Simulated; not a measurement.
# C3H8: molecular dynamics, part 2 of 2

Aim: follow the molecule's vibrations and see whether its bonds hold. The start is relaxed first. Runs: 100 steps of 0.5 fs under a Langevin thermostat at 1000 K; 100 steps of 0.5 fs at constant energy, with velocities drawn for 1000 K; 100 steps of 3 fs under a Langevin thermostat at 1000 K. SMILES of the start: CCC.

RKS PBE0/def2-SVP. The steps go on from the part before.

### Step 9. What the atoms did

One step in 4; energies are changes from step 0:

```
time (fs)  T (K)  potential energy change (meV/atom)  total energy change (meV/atom)
      0.0   1000                                 0.0                            0.00
      2.0    759                                25.7                            0.26
      4.0    527                                50.4                            0.41
      6.0    592                                43.3                            0.17
      8.0    525                                50.4                            0.19
     10.0    333                                70.9                            0.38
     12.0    406                                63.2                            0.38
     14.0    708                                31.0                            0.08
     16.0    685                                33.4                            0.11
     18.0    421                                61.6                            0.41
     20.0    453                                58.1                            0.26
     22.0    536                                49.2                            0.13
     24.0    390                                64.8                            0.28
     26.0    335                                70.8                            0.42
     28.0    594                                43.1                            0.15
     30.0    671                                34.9                            0.07
     32.0    422                                61.5                            0.36
     34.0    371                                66.9                            0.33
     36.0    498                                53.3                            0.15
     38.0    433                                60.1                            0.20
     40.0    296                                74.8                            0.41
     42.0    458                                57.6                            0.27
     44.0    663                                35.7                            0.08
     46.0    544                                48.4                            0.23
     48.0    394                                64.5                            0.37
     50.0    476                                55.7                            0.22
```

time (fs), T (K) and a bar:
```
      0.0       1000 ##############################
      2.0        759 ###################
      4.5        531 #########
      6.5        599 ############
      8.5        475 #######
     11.0        318 
     13.0        564 ###########
     15.0        758 ###################
     17.5        471 #######
     19.5        419 ####
     21.5        536 ##########
     24.0        390 ###
     26.0        335 #
     28.5        652 ###############
     30.5        623 #############
     32.5        374 ##
     35.0        441 #####
     37.0        497 ########
     39.0        344 #
     41.5        392 ###
     43.5        638 ##############
     45.5        599 ############
     48.0        394 ###
     50.0        476 #######
```

### Step 10. Positions and forces

Positions (Å) and forces (eV/Å):

```xyz
11
time_fs=6.0 T=592 dE=0.4765
C    -0.800    0.710   -0.686   -0.387    0.029    1.779
C    -0.167    0.205    0.607    1.347   -1.320   -0.248
C     0.956   -0.852    0.194   -0.905    0.883    2.355
H    -1.405   -0.148   -0.984   -0.312    0.261   -0.945
H    -0.126    1.109   -1.439    0.510   -0.374   -0.335
H    -1.405    1.559   -0.394   -0.961    0.380   -0.222
H     0.298    1.013    1.232   -0.362   -0.436   -0.367
H    -0.956   -0.348    1.242    1.023    0.902   -0.733
H     1.383   -1.241    1.189    0.116    0.381   -1.606
H     1.675   -0.407   -0.528    0.008   -0.214    0.631
H     0.448   -1.681   -0.290   -0.076   -0.492   -0.310
11
time_fs=12.5 T=481 dE=0.6076
C    -0.774    0.697   -0.666   -1.505    0.929   -0.091
C    -0.169    0.192    0.632    2.257   -0.351   -2.175
C     0.949   -0.808    0.200   -2.821   -0.731   -1.252
H    -1.493   -0.162   -0.910    0.640    1.423   -0.575
H    -0.068    0.936   -1.540   -0.719   -0.538    1.232
H    -1.351    1.665   -0.445    0.309   -1.256   -0.595
H     0.197    0.959    1.310    0.342    0.459    0.125
H    -0.931   -0.344    1.137   -0.986   -0.717    0.985
H     1.398   -1.217    1.059    1.277   -0.755    1.265
H     1.647   -0.387   -0.533    0.235    0.147    0.259
H     0.411   -1.698   -0.346    0.972    1.391    0.822
11
time_fs=19.0 T=398 dE=0.7051
C    -0.784    0.706   -0.641    0.732   -0.659    0.214
C    -0.122    0.165    0.610   -3.265    0.852    1.872
C     0.888   -0.782    0.198    4.781   -0.427    2.158
H    -1.526    0.023   -0.961   -1.255   -1.177   -0.401
H    -0.097    0.680   -1.466    0.783    0.589   -0.722
H    -1.287    1.629   -0.589   -0.532    1.779    0.326
H     0.147    0.949    1.371    0.359   -0.407   -0.807
H    -0.978   -0.395    1.144    1.168    0.551   -0.277
H     1.562   -1.264    1.031   -1.394    0.833   -1.036
H     1.649   -0.344   -0.478   -0.192    0.179    0.049
H     0.487   -1.578   -0.325   -1.185   -2.114   -1.376
11
time_fs=25.0 T=318 dE=0.7975
C    -0.792    0.707   -0.626   -1.705    0.193   -2.520
C    -0.150    0.158    0.625   -0.544    0.140   -0.198
C     0.927   -0.783    0.230   -1.349   -1.110   -3.809
H    -1.677    0.084   -1.048    1.133    0.468    1.064
H    -0.050    0.532   -1.452   -0.451    0.935    0.283
H    -1.256    1.762   -0.680    1.159   -1.214    0.475
H     0.169    0.910    1.326    0.492    0.799    0.300
H    -0.893   -0.390    1.149   -1.077   -0.732    1.014
H     1.559   -1.219    0.916    1.171   -1.245    2.569
H     1.636   -0.270   -0.428    0.108    0.152   -0.446
H     0.448   -1.658   -0.426    1.063    1.615    1.267
11
time_fs=31.0 T=558 dE=0.5169
C    -0.834    0.708   -0.666    1.415   -0.229    0.536
C    -0.203    0.155    0.645    0.772   -0.856    0.057
C     0.964   -0.816    0.195    1.163    2.252    2.761
H    -1.706    0.177   -0.997   -0.811   -0.637   -0.118
H    -0.051    0.531   -1.425   -0.342    0.324   -0.238
H    -1.077    1.768   -0.696   -0.043    0.414    0.336
H     0.252    0.957    1.290   -0.541   -0.417   -0.424
H    -0.914   -0.454    1.274    0.302    0.744   -0.397
H     1.613   -1.278    1.056   -1.301    0.782   -1.374
H     1.631   -0.183   -0.432    0.023   -0.542    0.155
H     0.533   -1.565   -0.388   -0.637   -1.837   -1.293
11
time_fs=37.5 T=472 dE=0.6165
C    -0.852    0.703   -0.693    0.072    0.015    1.901
C    -0.233    0.129    0.660    1.645   -0.698   -1.653
C     1.011   -0.804    0.208   -3.208   -0.265   -0.909
H    -1.828    0.207   -0.938    0.698    0.620   -0.118
H    -0.092    0.577   -1.461   -0.024   -0.576   -0.612
H    -0.882    1.815   -0.644   -0.822   -0.427    0.159
H     0.257    0.958    1.199   -0.395   -0.022    0.235
H    -0.918   -0.420    1.359    0.247    0.477   -0.666
H     1.511   -1.249    1.054    0.571   -0.198    0.444
H     1.645   -0.171   -0.422    0.431   -0.146    0.141
H     0.590   -1.655   -0.471    0.785    1.220    1.078
11
time_fs=44.0 T=663 dE=0.3923
C    -0.853    0.698   -0.667    0.679    0.199   -0.409
C    -0.208    0.086    0.619    0.689    1.141   -1.539
C     0.978   -0.782    0.211    0.444   -0.625    0.971
H    -1.873    0.312   -0.909    0.516    0.314    0.093
H    -0.167    0.534   -1.573   -0.946   -0.090    1.041
H    -0.840    1.812   -0.563   -0.595   -0.563   -0.113
H     0.195    0.957    1.146    0.281    0.085    0.315
H    -0.906   -0.320    1.348   -0.382   -0.694   -0.120
H     1.481   -1.241    1.105   -0.112    0.396   -0.541
H     1.722   -0.200   -0.372   -0.176   -0.019    0.394
H     0.726   -1.628   -0.439   -0.399   -0.142   -0.091
11
time_fs=50.0 T=476 dE=0.6124
C    -0.838    0.697   -0.645   -0.704    0.106    0.086
C    -0.170    0.077    0.543   -2.362    1.807    2.547
C     0.951   -0.773    0.229    3.364   -1.884    0.845
H    -1.857    0.453   -0.870   -1.152   -0.831    0.291
H    -0.355    0.468   -1.562    1.068   -0.031   -1.206
H    -0.900    1.752   -0.503    0.224    1.321   -0.213
H     0.179    0.960    1.147    0.240   -0.653   -0.244
H    -0.937   -0.330    1.296    0.859   -0.165   -1.124
H     1.476   -1.210    1.139   -0.679    0.418   -0.634
H     1.773   -0.227   -0.268   -0.188    0.249   -0.063
H     0.803   -1.633   -0.424   -0.671   -0.338   -0.284
```

Reading of run 2. The temperature starts at 1000 K and averages 471 K in the second half, where it ranges from 296 to 694 K; a mean near half the start is what vibrations about a minimum give, since they share energy equally between motion and strain. The total energy strays from its start by at most 0.44 meV/atom, 0.8 % of the mean kinetic energy, which is good for a step of 0.5 fs. No bond forms or breaks.

### Step 11. Run 3

100 steps of 3 fs under a Langevin thermostat at 1000 K, starting from the last frame of an earlier run, with new velocities.

File input.yaml:

```yaml
crystal:
  periodic: [false, false, false]
  atoms:
    - { symbol: C, position_ang: [-0.837688, 0.696471, -0.644681] }
    - { symbol: C, position_ang: [-0.169478, 0.076994, 0.543448] }
    - { symbol: C, position_ang: [0.950564, -0.773433, 0.228853] }
    - { symbol: H, position_ang: [-1.85648, 0.452469, -0.869868] }
    - { symbol: H, position_ang: [-0.35525, 0.467537, -1.561481] }
    - { symbol: H, position_ang: [-0.900274, 1.751825, -0.502556] }
    - { symbol: H, position_ang: [0.17873, 0.960413, 1.146989] }
    - { symbol: H, position_ang: [-0.936726, -0.330196, 1.296246] }
    - { symbol: H, position_ang: [1.475898, -1.210487, 1.138783] }
    - { symbol: H, position_ang: [1.773414, -0.227178, -0.267603] }
    - { symbol: H, position_ang: [0.802799, -1.632497, -0.423607] }
basis:
  gaussian: { orbitals: def2-SVP }
hamiltonian:
  xc: pbe0
md:
  timestep: 3.0
  n_steps: 100
  ensemble: nvt_langevin
  temperature: 1000.0
  initial_velocities: maxwell_boltzmann
  seed: 640636
  friction: 0.005
scf:
  lower_state_search: "off"
```

Run with:

```console
> dft run input.yaml --threads 1 --pin off --max-ram 2048MiB --backend cpu --events-out ev --progress --plain --runs-dir out
```

The log of the run, cut to the lines that bear on the results:

```text
Warning: RAYON_NUM_THREADS=1 ignored (pool sized by the plan → 1); use --threads N
[...]
Functional definition: PBE0
[...]
937 factors; integrals over basis functions are off by at most 3.1e-4 eV
[...]
mean field -3234.86767868 eV, -118.8791945195 hartree, gradient 6.9e-7 eV, S^2 0.000000; 0 other end points of the search recorded, 0 dependent functions left out
[...]
reference -3234.86770129 eV, -118.8791953503 hartree; 13, 13 occupied and 69, 69 virtual orbitals, 937 factors
md step     0: t =     0.00 fs  T =   909.1 K  F+E_penalty+E_count = -3234.86767868 eV  E_kin = 1.292600 eV  (14 SCF iters)
[...]
md step    12: t =    36.00 fs  T = 40590.2 K  F+E_penalty+E_count = -3214.73449038 eV  E_kin = 57.713563 eV  (30 SCF iters)
[...]
md step    24: t =    72.00 fs  T = 71931.9 K  F+E_penalty+E_count = -3198.86756917 eV  E_kin = 102.277097 eV  (37 SCF iters)
[...]
md step    36: t =   108.00 fs  T = 63296.4 K  F+E_penalty+E_count = -3190.78451913 eV  E_kin = 89.998591 eV  (59 SCF iters)
[...]
md step    47: t =   141.00 fs  T = 42109.6 K  F+E_penalty+E_count = -3188.18886640 eV  E_kin = 59.873992 eV  (42 SCF iters)
md step    48: t =   144.00 fs  T = 42479.3 K  F+E_penalty+E_count = -3190.30659939 eV  E_kin = 60.399653 eV  (36 SCF iters)
```

### Step 12. The output, continued: dynamics from the last frame of an earlier run

Output, continued, cut to the lines that bear on the results:

```text
md step    49: t =   147.00 fs  T = 41307.7 K  F+E_penalty+E_count = -3190.34643153 eV  E_kin = 58.733732 eV  (38 SCF iters)
[...]
md step    62: t =   186.00 fs  T = 28427.7 K  F+E_penalty+E_count = -3187.78626259 eV  E_kin = 40.420193 eV  (40 SCF iters)
[...]
md step    75: t =   225.00 fs  T = 18210.1 K  F+E_penalty+E_count = -3186.61034726 eV  E_kin = 25.892221 eV  (34 SCF iters)
[...]
md step    88: t =   264.00 fs  T = 15491.6 K  F+E_penalty+E_count = -3189.04183107 eV  E_kin = 22.026887 eV  (37 SCF iters)
[...]
md step    99: t =   297.00 fs  T = 11267.7 K  F+E_penalty+E_count = -3184.41035901 eV  E_kin = 16.021136 eV  (100 SCF iters)
[...]
md step   100: t =   300.00 fs  T = 14380.2 K  F+E_penalty+E_count = -3190.93180962 eV  E_kin = 20.446579 eV  (59 SCF iters)
Total energy: -3190.93194664 eV, -117.2645861477 hartree
[...]
Atom 2 at    -0.017272     0.871096     2.122699 Å, force    -0.533765    -1.479713     5.780446 eV/Å
Atom 3 at   -80.281902   -75.500074  -106.596553 Å, force     0.000015    -0.000001     0.000026 eV/Å
Atom 4 at    55.044393    32.502282   -39.726653 Å, force    -0.001431    -0.000483    -0.000693 eV/Å
Atom 5 at   -45.670238    70.662188   -17.241166 Å, force     0.000092    -0.000215     0.000022 eV/Å
Atom 6 at    14.430665    -4.044945     8.724142 Å, force    -0.006265    -0.000386    -0.000852 eV/Å
Atom 7 at    -2.236466    -5.074492     6.459761 Å, force     0.006456     0.000714     0.000729 eV/Å
Atom 8 at    43.448296   -82.959875   102.603743 Å, force    -0.000015     0.000001    -0.000026 eV/Å
Atom 9 at    26.701123    22.944498   -53.463580 Å, force     0.001431     0.000483     0.000693 eV/Å
Atom 10 at   -11.351891    -9.519874    -9.129118 Å, force    -0.000091     0.000215    -0.000020 eV/Å
Dipole moment:    -0.072631     0.093134    -0.064021 e Å
Checks for a lower state left out: stability, starts, cluster_reference, orbital_swaps, neighbouring_geometries, increment
```

Wall time 2.4 min (1 thread of Arm Neoverse V1, shared host); peak memory 0.14 GiB.

### Step 13. The trajectory

The trajectory, every 6 steps (energies from step 0):

```
time (fs)  T (K)  potential energy change (meV/atom)
      0.0    909                                 0.0
     18.0   1575                               106.5
     36.0  40590                              1830.3
     54.0  68794                              2811.1
     72.0  71932                              3272.7
     90.0  59640                              3389.1
    108.0  63296                              4007.6
    126.0  49109                              4320.1
    144.0  42479                              4051.0
    162.0  35290                              4294.6
    180.0  31085                              4245.3
    198.0  26373                              4077.7
    216.0  21905                              4235.9
    234.0  16500                              4530.7
    252.0  14705                              4505.4
    270.0  13814                              4425.6
    288.0  11966                              4462.3
    300.0  14380                              3994.2
```

time (fs), T (K) and a bar:
```
      0.0        909 
     12.0        833 
     27.0      37335 ##############
     39.0      67861 ##########################
     51.0      62099 ########################
     66.0      77113 ##############################
     78.0      68984 ###########################
     90.0      59640 #######################
    105.0      56990 ######################
    117.0      56882 ######################
    129.0      46967 ##################
    144.0      42479 ################
    156.0      38164 ###############
    171.0      34455 #############
    183.0      30258 ############
    195.0      25046 ##########
    210.0      22553 #########
    222.0      19143 #######
    234.0      16500 ######
    249.0      14187 #####
    261.0      13710 #####
    273.0      12296 #####
    288.0      11966 ####
    300.0      14380 #####
```

Bonds that form or break, judged by distance (formed within 1.15 times the sum of covalent radii and held on average over 12 fs, broken when stretched by half; pairs already stretched at the start don't count as bonds):

```
time (fs)    bond   event
     24.0   C1–H4  breaks
     30.0   C3–H9  breaks
     33.0  C3–H11  breaks
     48.0   C2–H8  breaks
     54.0   C1–H5  breaks
     63.0   C1–H6  breaks
     72.0   C2–H7  breaks
     78.0   C1–H7   forms
    105.0   C1–H7  breaks
    108.0  C3–H10  breaks
```

Reading of run 3. The run blows up, reaching 79810 K, so it describes no real motion.

### Step 14. Outcome

This closing draws on all 2 parts.

| quantity | value |
| --- | --- |
| relaxation of the start | 4 moves, 0.033 eV lower |
| run 1: length | 100 steps of 0.5 fs |
| run 1: temperature, first and last step | 909 and 378 K |
| run 1: temperature, second half | mean 743 K, from 295 to 990 K |
| run 1: potential energy, second half | +89 meV/atom from this run's first step |
| run 1: bonds formed or broken | 0 |
| run 2: length | 100 steps of 0.5 fs |
| run 2: temperature, first and last step | 1000 and 476 K |
| run 2: temperature, second half | mean 471 K, from 296 to 694 K |
| run 2: potential energy, second half | +56 meV/atom from this run's first step |
| run 2: largest change of the total energy | 0.44 meV/atom |
| run 2: bonds formed or broken | 0 |
| run 3: length | 100 steps of 3 fs |
| run 3: temperature, first and last step | 909 and 14380 K |
| run 3: temperature, second half | mean 21936 K, from 11268 to 40411 K |
| run 3: potential energy, second half | +4296 meV/atom from this run's first step |
| run 3: bonds formed or broken | 10 |

In words: Mean temperatures of the second halves: 743 K, 471 K, none that means anything (unstable run). Bonds changed in run 3 (an artefact of the unstable or too long step). The nuclei move classically, without zero-point motion, which matters most for hydrogen.
